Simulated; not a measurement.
The first iterations of a band of CH3 + ClH3Si (9 atoms, charge 0, multiplicity 2).

Level of theory: UKS CAM-B3LYP-D4/def2-SVP.

```json
{"movable images": "9", "climbing image": "yes", "spring": "5.0 eV/Å²", "optimiser": "quadratic models (default)", "start path": "through a guess of the saddle point", "force threshold": "0.05 eV/Å", "iteration limit": "60", "end points": "relaxed"}
```

Initial state:

```xyz
9
Properties=species:S:1:pos:R:3
Si 0.001 0.000 -0.284
Cl 0.001 0.002 1.783
H 1.403 0.001 -0.767
H -0.702 1.214 -0.767
H -0.700 -1.216 -0.765
C 0.000 0.000 5.180
H -0.590 -0.917 5.164
H 1.088 -0.053 5.163
H -0.499 0.969 5.166
```

Final state:

```xyz
9
Properties=species:S:1:pos:R:3
Si 0.001 0.000 -0.581
Cl -0.001 0.000 3.075
H 1.417 0.000 -1.042
H -0.708 1.227 -1.042
H -0.708 -1.227 -1.042
C 0.000 0.000 4.858
H -0.560 -0.872 5.216
H 1.035 -0.049 5.215
H -0.475 0.921 5.216
```

| iteration | highest image above the first end (eV) | largest band force component (eV/Å) |
| --- | --- | --- |
| 1 | 1.395 | 2.544 |
| 2 | 1.299 | 1.513 |
| 3 | 1.388 | 0.979 |

Problem. Does the band converge within its limit, and where does its top end?

Solution. The run converged. It ended after 9 iterations with the highest image 1.298 eV above the first end. A vibrational analysis at the climbing image gives one clearly imaginary mode, 473i cm⁻¹: a first-order saddle point.

Time of the run: 3.4 min on 4 threads of Intel(R) Xeon(R) Platinum 8259CL CPU @ 2.50GHz (Skylake/Cascade Lake), on a shared host, peak memory 0.31 GiB.
